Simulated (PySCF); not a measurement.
An unknown shows these calculated signals:

1H NMR (400 MHz, computed): δ 8.32 (s, 1H), 2.79 (s, 3H).

13C{1H} NMR (computed): δ 183.8 (C), 162.7 (CH), 14.6 (CH3).

Equivalent nuclei averaged, one computed conformer, gas phase, no relativistic terms. Geometry from GFN2-xTB; couplings computed with B3LYP/pcJ-1 (spin–dipole term only in couplings to heteroatoms); GIAO PBE0/pcSseg-1 shieldings; PySCF 2.14.0 with density-fitted response routines.

Scale: 1H (σref 31.72), 13C (σref 186.93) against TMS (reference shieldings calculated alike).

**Question.** Which of these does the molecule contain: a tert-butyl group, a (CH3)2CH unit, a methoxy group, a heteroaromatic ring?

**Answer.** 
- A tert-butyl group: no.
- A (CH3)2CH unit: no.
- A methoxy group: no.
- A heteroaromatic ring: yes.

The data belong to `Cc1ncno1`, C$_{3}$H$_{4}$N$_{2}$O; they needn't prove each group on their own.

Carbon signals by region: 2 in the far downfield region (above 160 ppm), 1 below 50 ppm. Above 160 ppm: 183.8, substituted aromatic carbon next to the ring oxygen, 162.7, aromatic CH between two ring heteroatoms.

Shifts are as computed. Against solution values, carbons near 30 ppm lie about +3 ppm off and those near 130 ppm about +5 ppm. Of 1211 compounds with measured shifts, 218 miss one by over three times the rms of a fit or turn the order of signals round; such compounds aren't used in these exercises.

Wall times with 10 atoms in the input: PBE0/pcSseg-1 NMR shielding, 6.9 s; B3LYP/pcJ-1 indirect spin-spin coupling, 16 s. They ran on one thread (processor not recorded). This isn't a like-for-like benchmark.
